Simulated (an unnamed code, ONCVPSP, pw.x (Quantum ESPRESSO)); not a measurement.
# From atom to crystal: ONCV potential for germanium (Ge)

* Element: Ge (Z = 32)
* Generator: ONCVPSP 4.0.1.1 (patched build)
* Type: optimised norm-conserving Vanderbilt (ONCV)
* Functional: LDA (Perdew-Wang 92)
* Relativity: scalar-relativistic
* Frozen core: [Ar] 3d10
* Valence charge: 4
* Reference configuration: 4s1.5 4p2.5
* Partial waves: 4s: rc 1.85 bohr, ncon 4, nbas 8, qcut 3.3 1/bohr, 3 projectors, debl 2.4 Ha; 4p: rc 1.80 bohr, ncon 4, nbas 7, qcut 4.9 1/bohr, 2 projectors, debl 2 Ha; d scattering state at 0.15 Ha: rc 1.80 bohr, ncon 4, nbas 7, qcut 5.9 1/bohr, 1 projector
* Local potential: polynomial inside 1.35 bohr (lpopt 5, dvloc0 0 Ha)
* Core correction: none

Atomic tests: cutoffs needed: 24 Ha and 49 Ha (the cutoffs (Ha) at which the residual kinetic energy of the hardest occupied pseudo-wave falls to 1 and 0.1 mHa per electron); ghost test: no bound ghost flagged; GHOST(+) flagged for s at 210.1 eV; largest excitation error: +37 meV (all-electron minus pseudo) for 4s2 4p0, out of 4 test configurations.

Crystal test: diamond Ge in pw.x 7.5, no spin, 8³ k-points, Fermi–Dirac smearing 0.01 Ry, cutoffs 115/460 Ry. The reference is all-electron LAPW (unnamed code) with the same functional, mesh and smearing; V0 and B0 come from Birch–Murnaghan fits to the pressures at five volumes. Errors are pseudo minus all-electron; Δ is the rms difference of the E(V) curves that follow from these fits, minima aligned, over ±6 % about the mean V0. Mesh and smearing are coarse, so the numbers serve the comparison and aren't converged zero-temperature values; the lattice is a test structure that the element need not adopt.

All-electron: a0 = 5.625 Å (V0 = 22.24 Å³/atom), B0 = 69.8 GPa.

Q: How far does the potential miss the all-electron equation of state?

A: mean pressure error (GPa): -2.19; a0 (Å): 5.565; a0 error (%): -1.05; B0 error (%): +5.7; Δ (meV/atom): 10.9. This is a poor potential for the solid.

| V (Å³/atom) | P all-electron (GPa) | P pseudo (GPa) |
| --- | --- | --- |
| 21.111 | 4.14 | 1.58 |
| 21.666 | 1.94 | -0.41 |
| 22.222 | 0.06 | -2.11 |
| 22.778 | -1.56 | -3.57 |
| 23.333 | -2.98 | -4.84 |

Q: At the middle volume, how do free energy and pressure move when the wave cutoff is lowered (ecutrho kept at four times it)?

A:

```
cutoff (Ry)  shift of F (meV/atom)  shift of P (GPa)
         52                  +43.2             -0.36
         69                  +32.5             -0.01
         92                  +10.2             -0.42
```

Time and hardware: one of the runs behind this, made with ONCVPSP, took 4.3 s of wall time on one thread of Arm Neoverse N1. Launch command: `oncvpsp.x < Ge.dat > Ge.out`. The machine was shared with other jobs.
